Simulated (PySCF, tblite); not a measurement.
# C₂HF₃O: protonation, part 2 of 2

tblite 0.8.0 and PySCF 2.14.0. Atoms count from 0. Earlier steps stand in the parts before.

## 9. Optimising the geometry at PBE0-D3(BJ)/def2-SVP

This step treats C2H2F3O+, `[OH+]=CC(F)(F)F`.

The job: settings as JSON, then the geometry in Å.

```
{"job": {"xc": "PBE0", "basis": "def2-SVP", "d3": "d3bj", "grid": 1, "kind": "geom"}, "charge": 1, "multiplicity": 1}
O      0.178783    -0.351705    -1.864293
C      0.237106     0.348713    -0.867757
C     -0.236534    -0.128392     0.545087
F      0.782514    -0.098037     1.377259
F     -0.682955    -1.374915     0.419917
F     -1.205825     0.655323     0.966757
H      0.643632     1.373235    -0.951526
H     -0.185075    -1.286897    -1.823943
```

Standard output:

```text
step   0  E = -451.02588983  max force = 0.037971
step   1  E = -451.02809431  max force = 0.009354
step   2  E = -451.02836110  max force = 0.009552
step   3  E = -451.02858707  max force = 0.009266
step   4  E = -451.02896028  max force = 0.003700
step   5  E = -451.02902061  max force = 0.002030
step   6  E = -451.02905035  max force = 0.000803
step   7  E = -451.02907714  max force = 0.001730
step   8  E = -451.02909754  max force = 0.002209
step   9  E = -451.02913414  max force = 0.001937
step  10  E = -451.02915947  max force = 0.000607
step  11  E = -451.02918065  max force = 0.001302
step  12  E = -451.02920072  max force = 0.001730
step  13  E = -451.02921130  max force = 0.000799
step  14  E = -451.02921319  max force = 0.000168
optimisation converged
```

Run time: 39 s. Hardware: 1 thread of Arm Neoverse V1, shared host.

Relaxation path:

| step | energy from step 0 (eV) | largest force component (eV/Å) |
| --- | --- | --- |
| 0 | 0.0000 | 1.9525 |
| 1 | -0.0600 | 0.4810 |
| 2 | -0.0672 | 0.4912 |
| 3 | -0.0734 | 0.4765 |
| 4 | -0.0836 | 0.1903 |
| 5 | -0.0852 | 0.1044 |
| 6 | -0.0860 | 0.0413 |
| 7 | -0.0867 | 0.0890 |
| 8 | -0.0873 | 0.1136 |
| 9 | -0.0883 | 0.0996 |
| 10 | -0.0890 | 0.0312 |
| 11 | -0.0895 | 0.0670 |
| 12 | -0.0901 | 0.0890 |
| 13 | -0.0904 | 0.0411 |
| 14 | -0.0904 | 0.0086 |

Close pairs (by a distance rule), those that changed most:

| bond | before (Å) | after (Å) | change (Å) |
| --- | --- | --- | --- |
| C1–C2 | 1.565 | 1.541 | -0.024 |
| O0–C1 | 1.219 | 1.237 | +0.018 |
| O0–H7 | 1.004 | 0.992 | -0.012 |
| C2–F3 | 1.316 | 1.306 | -0.010 |
| C2–F5 | 1.316 | 1.306 | -0.010 |
| C2–F4 | 1.330 | 1.324 | -0.006 |
| C1–H6 | 1.105 | 1.104 | -0.001 |

The final coordinates are the input of the step that follows.

| at the end point | value |
| --- | --- |
| point group (found at 0.08 Å tolerance) | Cs |
| rotational constants (GHz, main isotopes) | 5.494, 2.990, 2.937 |

## 10. Harmonic vibrations (C₂H₂F₃O+): PBE0-D3(BJ)/def2-SVP

The job: settings as JSON, then the geometry in Å.

```
{"job": {"xc": "PBE0", "basis": "def2-SVP", "d3": "d3bj", "grid": 2, "kind": "hessian"}, "charge": 1, "multiplicity": 1}
O     -0.424930    -0.291073    -1.834117
C      0.011446     0.389471    -0.897757
C      0.070991    -0.176349     0.534113
F      1.316804    -0.155778     0.924852
F     -0.390357    -1.416307     0.489936
F     -0.686950     0.576639     1.285702
H      0.348593     1.415014    -1.129440
H     -0.715017    -1.203191    -1.571649
```

Standard output:

```text
coarse grid: 7760 points
cycle   1  E = -450.7691363485  dE =  1.538e+00  |g| = 1.030e+00  |ddm| = 2.973e+00
cycle   2  E = -450.4527149100  dE =  3.164e-01  |g| = 1.730e+00  |ddm| = 1.736e+00
cycle   3  E = -450.9625721190  dE = -5.099e-01  |g| = 1.740e-01  |ddm| = 1.104e+00
cycle   4  E = -450.9669268237  dE = -4.355e-03  |g| = 8.987e-02  |ddm| = 1.554e-01
cycle   5  E = -450.9683393110  dE = -1.412e-03  |g| = 1.118e-02  |ddm| = 5.603e-02
cycle   6  E = -450.9683581540  dE = -1.884e-05  |g| = 2.757e-03  |ddm| = 9.379e-03
cycle   7  E = -450.9683594125  dE = -1.259e-06  |g| = 1.037e-03  |ddm| = 2.596e-03
final grid: 79184 points
cycle   8  E = -451.0290609671  dE = -1.410e-05  |g| = 7.453e-03  |ddm| = 1.376e-02
cycle   9  E = -451.0290384086  dE =  2.256e-05  |g| = 1.325e-02  |ddm| = 1.255e-02
cycle  10  E = -451.0290714365  dE = -3.303e-05  |g| = 6.194e-04  |ddm| = 7.935e-03
cycle  11  E = -451.0290715012  dE = -6.466e-08  |g| = 1.967e-04  |ddm| = 5.297e-04
cycle  12  E = -451.0290715069  dE = -5.694e-09  |g| = 5.647e-05  |ddm| = 1.456e-04
cycle  13  E = -451.0290715074  dE = -5.480e-10  |g| = 7.550e-06  |ddm| = 4.422e-05
cycle  14  E = -451.0290715074  dE = -6.935e-12  |g| = 4.480e-06  |ddm| = 7.286e-06
converged SCF energy = -451.0290715074

mode    cm-1
  1      93.4
  2     254.6
  3     303.1
  4     423.4
  5     536.7
  6     544.3
  7     703.5
  8     867.9
  9     894.4
 10    1101.8
 11    1192.8
 12    1245.5
 13    1320.2
 14    1345.9
 15    1433.5
 16    1757.0
 17    3180.0
 18    3504.7
ZPE 123.829  H(298)-E 140.660  G(298)-E 46.905 kJ/mol  S 314.45 J/(mol K)
```

It took 77 s on 1 thread of Arm Neoverse V1, shared host; peak memory 1.5 GiB.

Zero-point energy 123.83 kJ/mol (xTB gave 107.87).

## 11. Single point (C2H2F3O+): wB97X-D3(BJ)/def2-TZVP

Geometry: PBE0-D3(BJ)/def2-SVP.

The job, as its differences from that of step 10:

```diff
@@ -1,2 +1,2 @@
-{"job": {"xc": "PBE0", "basis": "def2-SVP", "d3": "d3bj", "grid": 2, "kind": "hessian"}, "charge": 1, "multiplicity": 1}
+{"job": {"kind": "sp", "xc": "wB97X", "basis": "def2-TZVP", "d3": "d3bj", "grid": 2}, "charge": 1, "multiplicity": 1}
 O     -0.424930    -0.291073    -1.834117
```

Standard output:

```text
coarse grid: 7760 points
cycle   1  E = -451.8084128912  dE =  1.745e+00  |g| = 1.163e+00  |ddm| = 2.242e+00
cycle   2  E = -451.7818359535  dE =  2.658e-02  |g| = 1.383e+00  |ddm| = 1.253e+00
cycle   3  E = -452.0666479630  dE = -2.848e-01  |g| = 1.111e-01  |ddm| = 5.535e-01
cycle   4  E = -452.0683156921  dE = -1.668e-03  |g| = 4.809e-02  |ddm| = 7.076e-02
cycle   5  E = -452.0686646360  dE = -3.489e-04  |g| = 1.674e-02  |ddm| = 3.075e-02
cycle   6  E = -452.0687122818  dE = -4.765e-05  |g| = 3.097e-03  |ddm| = 1.041e-02
cycle   7  E = -452.0687148487  dE = -2.567e-06  |g| = 6.237e-04  |ddm| = 3.626e-03
final grid: 79184 points
cycle   8  E = -452.0717869576  dE = -6.473e-05  |g| = 8.988e-03  |ddm| = 2.399e-02
cycle   9  E = -452.0717867039  dE =  2.537e-07  |g| = 8.856e-03  |ddm| = 6.377e-03
cycle  10  E = -452.0717966497  dE = -9.946e-06  |g| = 5.425e-04  |ddm| = 3.182e-03
cycle  11  E = -452.0717966946  dE = -4.488e-08  |g| = 2.081e-04  |ddm| = 3.147e-04
cycle  12  E = -452.0717967018  dE = -7.198e-09  |g| = 8.118e-05  |ddm| = 1.218e-04
converged SCF energy = -452.0717967018
```

It took 7.6 s on 1 thread of Arm Neoverse V1, shared host; peak memory 0.64 GiB.

## 12. Single point (C₂HF₃O): wB97X-D3(BJ)/def2-TZVP in water

Geometry: PBE0-D3(BJ)/def2-SVP.

The job: settings as JSON, then the geometry in Å.

```
{"job": {"kind": "sp", "xc": "wB97X", "basis": "def2-TZVP", "d3": "d3bj", "grid": 2, "solvent": "water"}, "charge": 0, "multiplicity": 1}
O      0.374120    -0.568224    -1.741285
C      0.296125     0.218806    -0.849415
C     -0.199692    -0.167195     0.550121
F      0.758559     0.088710     1.442304
F     -0.530792    -1.440775     0.623464
F     -1.260913     0.579118     0.859010
H      0.568992     1.298845    -0.939595
```

Standard output:

```text
final grid: 73808 points
cycle   1  E = -451.8100736026  dE = -7.381e-04  |g| = 3.400e-02  |ddm| = 1.117e-01
cycle   2  E = -451.8100317201  dE =  4.188e-05  |g| = 4.140e-02  |ddm| = 4.014e-02
cycle   3  E = -451.8103140968  dE = -2.824e-04  |g| = 3.227e-03  |ddm| = 1.834e-02
cycle   4  E = -451.8103199222  dE = -5.825e-06  |g| = 1.129e-03  |ddm| = 9.671e-03
cycle   5  E = -451.8103203443  dE = -4.221e-07  |g| = 4.684e-04  |ddm| = 2.427e-03
cycle   6  E = -451.8103203856  dE = -4.132e-08  |g| = 1.036e-04  |ddm| = 6.367e-04
cycle   7  E = -451.8103203898  dE = -4.174e-09  |g| = 2.952e-05  |ddm| = 3.762e-04
converged SCF energy = -451.8103203898
```

Run time: 6.5 s. Hardware: 1 thread of Arm Neoverse V1, shared host; peak memory 0.73 GiB.

## 13. Single point (C2H2F3O+): wB97X-D3(BJ)/def2-TZVP in water

Geometry: PBE0-D3(BJ)/def2-SVP.

The job: settings as JSON, then the geometry in Å.

```
{"job": {"kind": "sp", "xc": "wB97X", "basis": "def2-TZVP", "d3": "d3bj", "grid": 2, "solvent": "water"}, "charge": 1, "multiplicity": 1}
O     -0.424930    -0.291073    -1.834117
C      0.011446     0.389471    -0.897757
C      0.070991    -0.176349     0.534113
F      1.316804    -0.155778     0.924852
F     -0.390357    -1.416307     0.489936
F     -0.686950     0.576639     1.285702
H      0.348593     1.415014    -1.129440
H     -0.715017    -1.203191    -1.571649
```

Standard output:

```text
final grid: 79184 points
cycle   1  E = -452.1859650320  dE = -1.722e-03  |g| = 3.049e-02  |ddm| = 1.471e-01
cycle   2  E = -452.1860700941  dE = -1.051e-04  |g| = 2.762e-02  |ddm| = 3.402e-02
cycle   3  E = -452.1861768185  dE = -1.067e-04  |g| = 4.123e-03  |ddm| = 1.163e-02
cycle   4  E = -452.1861819620  dE = -5.144e-06  |g| = 1.462e-03  |ddm| = 5.555e-03
cycle   5  E = -452.1861825875  dE = -6.255e-07  |g| = 7.434e-04  |ddm| = 2.315e-03
cycle   6  E = -452.1861826855  dE = -9.806e-08  |g| = 1.308e-04  |ddm| = 4.910e-04
cycle   7  E = -452.1861826906  dE = -5.023e-09  |g| = 3.195e-05  |ddm| = 1.793e-04
converged SCF energy = -452.1861826906
```

Run time: 7.4 s. Hardware: 1 thread of Arm Neoverse V1, shared host; peak memory 0.73 GiB.

## 14. Single point (C2HF3O): wB97X-D3(BJ)/def2-TZVP in dichloromethane

Geometry: PBE0-D3(BJ)/def2-SVP.

The job: settings as JSON, then the geometry in Å.

```
{"job": {"kind": "sp", "xc": "wB97X", "basis": "def2-TZVP", "d3": "d3bj", "grid": 2, "solvent": "dichloromethane"}, "charge": 0, "multiplicity": 1}
O      0.374120    -0.568224    -1.741285
C      0.296125     0.218806    -0.849415
C     -0.199692    -0.167195     0.550121
F      0.758559     0.088710     1.442304
F     -0.530792    -1.440775     0.623464
F     -1.260913     0.579118     0.859010
H      0.568992     1.298845    -0.939595
```

Standard output:

```text
final grid: 73808 points
cycle   1  E = -451.8090927840  dE = -5.268e-04  |g| = 2.943e-02  |ddm| = 9.627e-02
cycle   2  E = -451.8090487804  dE =  4.400e-05  |g| = 3.650e-02  |ddm| = 3.384e-02
cycle   3  E = -451.8092676401  dE = -2.189e-04  |g| = 2.518e-03  |ddm| = 1.604e-02
cycle   4  E = -451.8092711117  dE = -3.472e-06  |g| = 9.224e-04  |ddm| = 7.460e-03
cycle   5  E = -451.8092713945  dE = -2.828e-07  |g| = 3.974e-04  |ddm| = 2.047e-03
cycle   6  E = -451.8092714241  dE = -2.962e-08  |g| = 8.493e-05  |ddm| = 5.484e-04
cycle   7  E = -451.8092714269  dE = -2.794e-09  |g| = 2.469e-05  |ddm| = 3.129e-04
converged SCF energy = -451.8092714269
```

Wall time 6.4 s (1 thread of Arm Neoverse V1, shared host); peak memory 0.7 GiB.

## 15. Single point (C2H2F3O+): wB97X-D3(BJ)/def2-TZVP in dichloromethane

Geometry: PBE0-D3(BJ)/def2-SVP.

The job: settings as JSON, then the geometry in Å.

```
{"job": {"kind": "sp", "xc": "wB97X", "basis": "def2-TZVP", "d3": "d3bj", "grid": 2, "solvent": "dichloromethane"}, "charge": 1, "multiplicity": 1}
O     -0.424930    -0.291073    -1.834117
C      0.011446     0.389471    -0.897757
C      0.070991    -0.176349     0.534113
F      1.316804    -0.155778     0.924852
F     -0.390357    -1.416307     0.489936
F     -0.686950     0.576639     1.285702
H      0.348593     1.415014    -1.129440
H     -0.715017    -1.203191    -1.571649
```

Standard output:

```text
final grid: 79184 points
cycle   1  E = -452.1736795315  dE = -1.271e-03  |g| = 2.643e-02  |ddm| = 1.271e-01
cycle   2  E = -452.1737524269  dE = -7.290e-05  |g| = 2.408e-02  |ddm| = 2.873e-02
cycle   3  E = -452.1738328770  dE = -8.045e-05  |g| = 3.457e-03  |ddm| = 1.006e-02
cycle   4  E = -452.1738363092  dE = -3.432e-06  |g| = 1.203e-03  |ddm| = 4.479e-03
cycle   5  E = -452.1738367341  dE = -4.249e-07  |g| = 6.264e-04  |ddm| = 1.938e-03
cycle   6  E = -452.1738368038  dE = -6.972e-08  |g| = 1.106e-04  |ddm| = 4.178e-04
cycle   7  E = -452.1738368074  dE = -3.619e-09  |g| = 2.780e-05  |ddm| = 1.489e-04
converged SCF energy = -452.1738368074
```

Run time: 7.3 s. Hardware: 1 thread of Arm Neoverse V1, shared host; peak memory 0.73 GiB.

## 16. Protonation: wB97X-D3(BJ)/def2-TZVP

This step combines the energies above: geometries from PBE0-D3(BJ)/def2-SVP, zero-point and thermal terms from PBE0-D3(BJ)/def2-SVP.

The job: settings as JSON, then the geometry in Å.

```
{"job": {"kind": "pa", "geom": {"xc": "PBE0", "basis": "def2-SVP", "d3": "d3bj", "grid": 1}, "hess": 1, "level": {"xc": "wB97X", "basis": "def2-TZVP", "d3": "d3bj", "solvents": ["water", "dichloromethane"]}}, "charge": 0, "multiplicity": 1}
O      0.374120    -0.568224    -1.741285
C      0.296125     0.218806    -0.849415
C     -0.199692    -0.167195     0.550121
F      0.758559     0.088710     1.442304
F     -0.530792    -1.440775     0.623464
F     -1.260913     0.579118     0.859010
H      0.568992     1.298845    -0.939595
```

Output (the driver's rows laid out field by field):

```text
protonation site by site, wB97X-D3(BJ)/def2-TZVP // PBE0-D3(BJ)/def2-SVP

row 1
  formula                 C2H2F3O
  charge                  1
  multiplicity            1
  smiles                  [OH+]=CC(F)(F)F
  kept                    yes
  pieces                  1
  point_group             Cs
  atom                    0
  element                 O
  electronic              703.18
  enthalpy                674.78
  free_energy             642.55
  solution                water 926.2, dichloromethane 896.54
  share_gas               1.0
  share_solution          water 1.0, dichloromethane 1.0
```

It took 4.1 min on 1 thread of Arm Neoverse V1, shared host; peak memory 0.73 GiB.

Energy given off on adding a proton (kJ/mol, gas phase, 298 K for the thermal columns):

| site | product | electronic | enthalpy | free energy |
| --- | --- | --- | --- | --- |
| O0 | [OH+]=CC(F)(F)F | 703.2 | 674.8 | 642.5 |

Free energies in a continuum (kJ/mol, same sign; the bare proton is left unsolvated, so these are no solution acidities or basicities): dichloromethane: O0 896.5; water: O0 926.2.

## 17. What came out

The summary covers parts 1 to 2.

| quantity | value |
| --- | --- |
| strongest single infrared mode (GFN2-xTB) | 1072 cm⁻¹, 298 km/mol |
| zero-point energy (GFN2-xTB) | 19.3 kcal/mol |
| point group | Cs |
| rotational constants (main isotopes) | 5.52, 3.01, 2.96 GHz |
| proton affinity (−ΔH), O0 (wB97X-D3(BJ)/def2-TZVP) | 674.8 kJ/mol |

In words: All 15 modes are real, so the xTB geometry is a minimum. The strongest single mode, at 1072 cm⁻¹, moves mainly C2. GFN2-xTB is a fitted tight-binding method: band positions and strengths are rough. Its intensities can rank the bands wrongly. Relaxing lowered the energy by 0.027 eV in 6 steps; the close pair that moved most is C1–C2, from 1.551 to 1.534 Å (PBE0/def2-SVP). The proton affinity (−ΔH) at O0 is 674.8 kJ/mol at wB97X-D3(BJ)/def2-TZVP; zero-point and thermal terms move it by -28.4 kJ/mol from the electronic value.
